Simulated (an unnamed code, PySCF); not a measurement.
Gas-phase reaction (SMILES): COC(C)=O -> C[C]=O + C[O]; the C-O bond at the site shown breaks (other sites are not compared here).

Structures are relaxed separately at B3LYP-D3(BJ)/def2-TZVP in the unnamed code, one conformer each, not searched for the lowest. Cores are frozen in the correlated levels unless marked. UHF or UKS for open shells. No spin-orbit coupling. No relativistic terms. CBS marks a two-point X^-3 extrapolation of the correlation energy; Hartree-Fock from the larger set. The bracket is a focal-point correction in the basis named. Thermal terms are rigid-rotor harmonic-oscillator values from B3LYP-D3(BJ) frequencies (PySCF) at 298.15 K and 1 atm. 1 Eh = 627.5095 kcal/mol. Electronic entropy comes from spin alone.

| species | E, RI-MP2/CBS(cc-pVTZ,cc-pVQZ)+[CCSD(T)-MP2]/cc-pVTZ (unnamed code) (Eh) | E, r2SCAN-D4/def2-TZVPD (unnamed code + dftd4) (Eh) | H - E (Eh) | G - E (Eh) |
|---|---|---|---|---|
| COC(C)=O | -268.11482 | -268.35584 | 0.09653 | 0.05947 |
| C[C]=O | -153.01226 | -153.16018 | 0.04793 | 0.01745 |
| C[O] | -114.93260 | -115.03772 | 0.04008 | 0.01316 |

### Question
Work out ΔE and ΔH, ΔG, ΔS and the equilibrium constant at 298.15 K at the first level, then ΔH at the second.

### Answer

1. ΔE = [(-153.01226) + (-114.93260)] - [(-268.11482)] = 0.16996 Eh = 106.7 kcal/mol at RI-MP2/CBS(cc-pVTZ,cc-pVQZ)+[CCSD(T)-MP2]/cc-pVTZ.
2. The terms H - E add up to -0.00852 Eh, so ΔH = (0.16996 + (-0.00852))×627.5095 = 101.3 kcal/mol.
3. The terms G - E add up to -0.02886 Eh, so ΔG = 88.5 kcal/mol, and ΔS = (-0.00852 - (-0.02886))×627509.5/298.15 = 42.8 cal/(mol K).
4. log10 K = -ΔG/(RT ln 10) = -64.9, with RT ln 10 = 1.3642 kcal/mol.
5. With ΔH and ΔS taken as constant, ΔG changes sign near ΔH/ΔS = 2370 K, a rough figure that leaves out heat capacities.
6. At r2SCAN-D4/def2-TZVPD the same steps give ΔE = 99.1 and ΔH = 93.8 kcal/mol, a shift of -7.5 from the first level.
7. Tabulated enthalpies of formation (COC(C)=O -98.8 kcal/mol, CRC Handbook; C[C]=O -2.3 kcal/mol, ATcT 1.112; C[O] 4.1 kcal/mol, G2/97 table) give ΔH = 100.6, so the errors are +0.7 and -6.8 kcal/mol; the tables hold anharmonic motion, scalar relativity, spin-orbit effects, and any other conformers, which both levels lack, and core correlation, which the frozen-core level lacks. G2/97 and CRC values are older and not checked against later work.
